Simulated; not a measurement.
# C2H6O2: vertical spin-state energies in Python

Aim: vertical spin-state energies, for C2H6O2, run from a script. SMILES: OCCO.

Program: an electronic-structure code, driven from Python. Level of theory: MP2/def2-SVP. These are calculated values, not measurements.

## Step 1: Starting point

Bond lengths: O1–C2 1.382 Å, C2–C3 1.499 Å, C3–O4 1.528 Å, O1–H5 1.038 Å, C2–H6 1.112 Å, C2–H7 1.101 Å, C3–H8 1.071 Å, C3–H9 1.139 Å, O4–H10 0.929 Å. Angles: O1–C2–C3 107.3°, O1–C2–H6 111.2°, O1–C2–H7 110.9°, C3–C2–H6 111.0°, C3–C2–H7 109.7°, H6–C2–H7 106.6°, C2–O1–H5 105.7°, C2–C3–O4 110.9°, C2–C3–H8 114.0°, C2–C3–H9 111.6°, O4–C3–H8 105.2°, O4–C3–H9 105.4°, H8–C3–H9 109.3°, C3–O4–H10 103.1°.

Input file c2h6o2.xyz:

```xyz
10

O    -1.72290    0.02870   -0.25770
C    -0.40710    0.45150   -0.26080
C     0.38630   -0.55250    0.51930
O     1.87650   -0.21610    0.48190
H    -2.25780    0.77240   -0.74480
H    -0.30920    1.46770    0.18090
H    -0.01690    0.51630   -1.28870
H     0.31510   -1.55260    0.14170
H     0.10310   -0.54520    1.62240
H     2.11600   -0.42140   -0.39140
```

## Step 2: The script

The input, spin_c2h6o2.py:

```python
"""Vertical spin-state energies of C2H6O2."""

import dft as az


def main() -> None:
    system = az.Crystal.molecule_from_extxyz("c2h6o2.xyz")

    setup = system.calculation().basis(gaussian="def2-SVP").correlation("MP2")
    found = {}
    for unpaired in [0, 2, 4]:
        rep = setup.spin("collinear", total=unpaired).run(threads=1, backend="cpu").report
        s = unpaired / 2
        found[unpaired] = rep["free_energy_ev"]
        print(f"2S+1 = {unpaired + 1}: E = {found[unpaired]:.5f} eV, <S^2> = {abs(rep['mean_field']['state']['spin_squared']):.3f} (pure state {s * (s + 1):.2f})")
    lowest = min(found, key=found.get)
    for unpaired, e in found.items():
        print(f"multiplicity {unpaired + 1}: {(e - found[lowest]):.3f} eV above the lowest")


if __name__ == "__main__":
    main()
```

## Step 3: The calls as engine input

The package turns the script's settings into the engine's input (first run):

```yaml
crystal:
  periodic: [false, false, false]
  atoms:
    - { symbol: O, position_ang: [-1.7229, 0.0287, -0.2577] }
    - { symbol: C, position_ang: [-0.4071, 0.4515, -0.2608] }
    - { symbol: C, position_ang: [0.3863, -0.5525, 0.5193] }
    - { symbol: O, position_ang: [1.8765, -0.2161, 0.4819] }
    - { symbol: H, position_ang: [-2.2578, 0.7724, -0.7448] }
    - { symbol: H, position_ang: [-0.3092, 1.4677, 0.1809] }
    - { symbol: H, position_ang: [-0.0169, 0.5163, -1.2887] }
    - { symbol: H, position_ang: [0.3151, -1.5526, 0.1417] }
    - { symbol: H, position_ang: [0.1031, -0.5452, 1.6224] }
    - { symbol: H, position_ang: [2.116, -0.4214, -0.3914] }
basis:
  gaussian:
    orbitals: def2-SVP
magnetization:
  spin_polarized: true
  initial_magnetization: 0.0
correlation:
  method: mp2
```

## Step 4: Launch

Started as:

```
$ python spin_c2h6o2.py
```

Log:

```text
2S+1 = 1: E = -6242.22689 eV, <S^2> = 0.000 (pure state 0.00)
2S+1 = 3: E = -6235.09577 eV, <S^2> = 2.010 (pure state 2.00)
2S+1 = 5: E = -6227.29731 eV, <S^2> = 6.018 (pure state 6.00)
multiplicity 1: 0.000 eV above the lowest
multiplicity 3: 7.131 eV above the lowest
multiplicity 5: 14.930 eV above the lowest
```

Wall time 8.3 s (1 thread of Arm Neoverse V1, shared host); peak memory 0.23 GiB.

## Step 5: What changed from run to run

The engine's inputs for the other runs:

Run 2, against run 1:

```diff
@@ -19 +19 @@
-  initial_magnetization: 0.0
+  initial_magnetization: 2.0
```

Run 3, against run 1:

```diff
@@ -19 +19 @@
-  initial_magnetization: 0.0
+  initial_magnetization: 4.0
```

## Step 6: The engine's runs

From the records of these 3 runs:

```tsv
run	2S+1	energy from run 1 (eV)	<S²>	iterations in all	CPU time (s)
1	1	0.0000	0.00	11	1.3
2	3	7.1311	2.01	56	4.2
3	5	14.9296	6.02	35	2.3
```

## Step 7: What came out

```
        quantity             value
   runs compared                 3
          lowest  run 1 (2S+1 = 1)
next above it by          7.131 eV
```

**Reading.** In order: multiplicity 1 (+0.00 eV), multiplicity 3 (+7.13 eV) and multiplicity 5 (+14.93 eV), all at the one geometry. The geometry is a force-field or estimated start, not a minimum of this method, and the basis set is short of its limit. All parts are taken at fixed geometry, without zero-point energy. S² is that of the Hartree-Fock reference.
